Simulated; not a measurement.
`C1[C@H]2[C@@H]3[C@H]2[C@@H]2[C@H]1[C@H]32`, relaxed with RKS PBE-D4/def2-SVP from a rough embedded geometry. The force threshold is 0.03 eV/Å; the program also tests the step.

Charge 0, multiplicity 1.

Start:

```xyz
15

C    -0.287   -0.337   -1.392
C     1.017   -0.285   -0.641
C     0.980    0.783    0.419
C     0.818   -0.662    0.802
C    -0.676   -0.426    1.054
C    -1.205    0.064   -0.267
C    -0.514    1.018    0.670
H    -0.316    0.371   -2.222
H    -0.508   -1.337   -1.769
H     1.946   -0.521   -1.137
H     1.773    1.478    0.628
H     1.460   -1.312    1.368
H    -1.266   -0.882    1.829
H    -2.269    0.141   -0.427
H    -0.953    1.907    1.086
```

```csv
step,energy (eV),largest force (eV/Å),largest move (Å)
1,-7372.0231,0.849,0.000
2,-7372.1176,0.220,0.026
3,-7372.1301,0.080,0.017
4,-7372.1305,0.017,0.004
```

End:

```xyz
15

C    -0.290   -0.340   -1.406
C     1.027   -0.289   -0.652
C     0.991    0.790    0.420
C     0.827   -0.669    0.807
C    -0.685   -0.431    1.062
C    -1.218    0.064   -0.274
C    -0.521    1.028    0.675
H    -0.320    0.377   -2.253
H    -0.515   -1.357   -1.793
H     1.985   -0.526   -1.139
H     1.814    1.485    0.634
H     1.498   -1.324    1.380
H    -1.301   -0.884    1.851
H    -2.306    0.149   -0.416
H    -0.985    1.925    1.105
```

Hardware: 2 threads of an AMD EPYC 7R13 on a shared host. Wall time 15 s, peak host memory 0.24 GiB.
